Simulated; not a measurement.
in.yaml

```yaml
crystal:
  periodic: [false, false, false]
  atoms:
    - {symbol: P, position_ang: [-0.051829, 0.000347, 1.102442]}
    - {symbol: P, position_ang: [0.047140, 0.008720, -1.098113]}
    - {symbol: H, position_ang: [0.826142, -1.046463, 1.311497]}
    - {symbol: H, position_ang: [0.909252, 0.943786, 1.329711]}
    - {symbol: H, position_ang: [-0.862416, -1.120865, -1.396604]}
    - {symbol: H, position_ang: [-0.728884, 0.944917, -1.377638]}
basis:
  gaussian: {orbitals: aug-cc-pVTZ}
correlation: {method: fci, electrons: all}
```

```sh
$ dft run in.yaml --threads 1 --pin off --events-out ev --progress --plain --max-ram 2393MiB
```

(1) How does this run end?

Answers

(1) Out of memory. The input was made wrong on purpose (too large for memory), so the run isn't a sound calculation of what was asked.
```
2227 factors; integrals over basis functions are off by at most 2.0e-7 eV
mean field evaluation 1: about -18606.2062 eV, gradient 1.3e1 eV
mean field evaluation 2: about -18606.2841 eV, gradient 1.3e1 eV
mean field evaluation 4: about -18607.3243 eV, gradient 1.1e0 eV
mean field evaluation 8: about -18607.3339 eV, gradient 2.2e-3 eV
mean field -18607.33387726 eV, -683.8069074854 hartree, gradient 1.1e-6 eV, S^2 0.000000; 0 other end points of the search recorded, 0 dependent functions left out
reference -18607.33387726 eV, -683.8069074854 hartree; 17, 17 occupied and 175, 175 virtual orbitals, 2227 factors
Error: with its integrals the run needs 3.63 GiB of memory, and 2.33 GiB are given
refused for memory
```

Cost: the calculation behind this (6 atoms in its input) lasted 22 s of wall time on one thread of Intel Xeon at 2.5 GHz. The host was shared with other jobs. The program was a development build.
